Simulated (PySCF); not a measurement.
Molecule: `c1ccsc1`, C4H4S.

Molfile (atoms numbered from 1):
```
C4H4S
     RDKit          3D

  9  9  0  0  0  0  0  0  0  0999 V2000
    0.8549    0.4840    0.1859 C   0  0  0  0  0  0  0  0  0  0  0  0
   -0.5289    0.8193    0.2196 C   0  0  0  0  0  0  0  0  0  0  0  0
   -1.3309   -0.2333   -0.1361 C   0  0  0  0  0  0  0  0  0  0  0  0
   -0.4080   -1.6313   -0.5115 S   0  0  0  0  0  0  0  0  0  0  0  0
    1.0686   -0.8150   -0.1947 C   0  0  0  0  0  0  0  0  0  0  0  0
    1.6602    1.1753    0.4378 H   0  0  0  0  0  0  0  0  0  0  0  0
   -0.9160    1.7997    0.5006 H   0  0  0  0  0  0  0  0  0  0  0  0
   -2.4181   -0.2616   -0.1966 H   0  0  0  0  0  0  0  0  0  0  0  0
    2.0181   -1.3371   -0.3051 H   0  0  0  0  0  0  0  0  0  0  0  0
  1  2  1  0
  2  3  2  0
  3  4  1  0
  4  5  1  0
  5  1  2  0
  1  6  1  0
  2  7  1  0
  3  8  1  0
  5  9  1  0
M  END
```

Spin–spin couplings on one PBE0-D3(BJ)/def2-SVP geometry, PySCF, gas phase, non-relativistic, equivalent pairs averaged; isotopes 13C, 1H, 33S; functional B3LYP.

How do the couplings (Hz) change with the basis set? Times are CPU seconds on shared hosts with different chips, so compare them loosely. Far from the basis limit: pcJ-0, 6-31G*, def2-TZVP, cc-pVTZ.

## Answers


| basis set | functions | 1J(C3,H8) | 1J(C1,H6) | 1J(C1,C5) | 1J(C1,C2) | 1J(C3,S4) | 2J(S4,H8) | 2J(C3,H7) | core-s |
| --- | --- | --- | --- | --- | --- | --- | --- | --- | --- |
| pcJ-0 | 81 | 177.5 | 162.3 | 53.2 | 52.2 | -32.3 | 10.3 | 5.1 | 7.3 |
| 6-31G* | 82 | 188.0 | 167.8 | 85.6 | 80.2 | -9.1 | 9.0 | 4.9 | 8.1 |
| pcJ-1 | 179 | 197.9 | 176.8 | 72.8 | 63.0 | -19.1 | 12.4 | 8.5 | 18 |
| def2-TZVP | 185 | 186.5 | 167.6 | 71.1 | 62.2 | -16.9 | 9.9 | 8.3 | 25 |
| cc-pVTZ | 210 | 178.6 | 159.1 | 79.6 | 61.8 | -17.4 | 10.8 | 8.1 | 29 |

The Fermi-contact term samples the wavefunction at the nucleus, which is why sets with added tight s functions (names with J) are made for couplings.
